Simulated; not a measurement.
Breaking the C1–N2 bond in CHN (SMILES C#N) (multiplicity 1 held, fragments rigid). Energies count from the point at 1.146 Å.
Geometry at that point (charge 0, multiplicity 1):
| atom | x (Å) | y (Å) | z (Å) |
|---|---|---|---|
| C | 0.0000 | 0.0000 | -0.4969 |
| N | 0.0000 | 0.0000 | 0.6493 |
| H | 0.0000 | 0.0000 | -1.5636 |

R- and RO- levels are restricted; in cc, def2 and unpolarised 6-31G sets they are followed outwards from rest. Active spaces are followed from a long bond inwards. Left out are points that failed, MP2 points that dive below the minimum, coupled-cluster points behind a jump of the amplitudes or a sharp parting from full CI or MRCI, small-basis points behind a change of solution, and semi-empirical points at long bonds. Of the coupled-cluster curves, these end over 12 kcal/mol above U-CCSD(T), on another limit or by the restricted method's failure: R-CCSDT/cc-pVDZ. Curves can end on different states.

Cores are frozen in the correlated methods.

The values were computed with an electronic-structure code.

Energies in kJ/mol.

| R (Å) | R-HF/cc-pVDZ | R-CCSDT/cc-pVDZ | FIC-NEVPT4(SD) on CASSCF(6,6)/cc-pVDZ | FIC-MRCISD+Q on CASSCF(6,6)/cc-pVDZ |
|---|---|---|---|---|
| 0.917 | 560 | 668 | 672 | 670 |
| 1.032 | 96 | 152 | 154 | 153 |
| 1.146 | 0 | 0 | 0 | 0 |
| 1.261 | 91 | 29 | 26 | 27 |
| 1.375 | 268 | 140 | 133 | 135 |
| 1.547 | 585 | 350 | 336 | 340 |
| 1.719 | 883 | 542 | 524 | 528 |
| 2.006 | 1210 | 751 | 743 | 748 |
| 2.292 | 1369 | 836 | 851 | 857 |
| 2.636 | 1480 | left out | 896 | 901 |
| 3.095 | 1571 | left out | 910 | 915 |
| 3.668 | 1637 | 1411 | 914 | 919 |

Doubts at one or more of the structures used: a restricted determinant that unrestricted orbitals would lower (R-HF/cc-pVDZ, R-CCSDT/cc-pVDZ); other coupled-cluster roots lie near (R-CCSDT/cc-pVDZ); T1 above 0.05 (R-CCSDT/cc-pVDZ).
